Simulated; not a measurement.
For rock-salt NiO, PBE (PAW) gives:

```
Item                             Value
-----------------------------  -------
band gap at the measured cell  0.94 eV
magnetic moment                1.37 μB
```

What does Hartree–Fock (PAW) give for the same quantities?


- band gap at the measured cell: 14.27 eV (rises by 13.33 eV)
- magnetic moment: 1.88 μB (goes up by 0.51 μB)

Changes are worked out from the printed values.

Unless a cell is named, each level is at its own relaxed cell.

Density-functional gaps are differences of (generalised) Kohn–Sham levels.

Spin-polarised runs: PBE (opposed moments), Hartree–Fock (opposed moments).

The program's density-functional and Hartree–Fock values are scalar-relativistic unless marked +SOC, with PAW data made under PBE.
